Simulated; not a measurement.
**BGe₂, quartet: reading a ladder of total energies**

Geometry: a PBE0/def2-TZVP stationary point for this spin, not checked as a minimum.

```xyz
3

Ge    0.0000    0.0000    2.0254
B     0.0000    0.0000    0.0000
Ge    0.0000    0.0000   -2.0254
```

Basis cc-pVDZ. Correlated methods freeze the noble-gas cores and the filled d shells of p-block atoms, which leaves 11 electrons in 39 orbitals. R marks a restricted (for open shells ROHF) determinant, U an unrestricted one. No spin–orbit coupling is included, and no scalar relativity.

Full CI isn't at hand for all of this; UCCSDT(Q) serves as the reference, and is uncertain by the last step of the cluster series or more.

UCCSD has a T1 diagnostic of 0.027 and a largest doubles amplitude of 0.09.

Runs differ by some tens of microhartree through their thresholds and, for an open shell, their frozen cores, so steps under 0.03 kcal/mol mean nothing.

Here the R and U totals at CCSDT(Q) differ by 0.13 kcal/mol, a measure of how far such totals hang on the determinant and its frozen core.

```csv
level,total energy (hartree)
UHF,-4175.247910
UMP2,-4175.414867
UCCSD,-4175.456840
UCCSD(T),-4175.465840
UCCSDT,-4175.467921
UCCSDT(Q),-4175.468656
```

Problem. What is the correlation energy at UCCSDT(Q), and what share of it do UMP2 and UCCSD(T) recover?

Solution. E(corr) = -4175.468656 − (-4175.247910) = -0.220746 hartree = -6.007 eV. UMP2: -0.166957 / -0.220746 = 75.63 %. UCCSD(T): -0.217930 / -0.220746 = 98.72 %.

Problem. By how many kcal/mol does UCCSD(T) miss UCCSDT(Q) (1 hartree = 627.509 kcal/mol), and which steps make up the rest?

Solution. -4175.465840 − (-4175.468656) = 0.002816 hartree = 1.77 kcal/mol. Steps: UCCSDT − UCCSD(T) = -1.31, UCCSDT(Q) − UCCSDT = -0.46 kcal/mol. Differences between like states or geometries often cancel part of this.

Timing: 66 of the runs behind this (inputs of 3 atoms; 1 unconverged or failed) lasted 2 s to 3 min of wall time each (median 32 s), on one thread of Intel Xeon Platinum 8488C. Among them: PBE/cc-pVDZ (4 runs), 2 to 35 s each; PBE0/cc-pVDZ (4 runs), 4.1 to 39 s each; CCSD(T)/cc-pVDZ (9 runs), 32 to 81 s each; CCSDT(Q)/cc-pVDZ (6 runs), 51 s to 2.4 min each. Launch command: `dft run in.yaml --threads 1 --pin off --events-out ev --progress --plain --max-ram 2393MiB`. Each time covers all that its run computed. The hosts were shared, and the program was a development build.
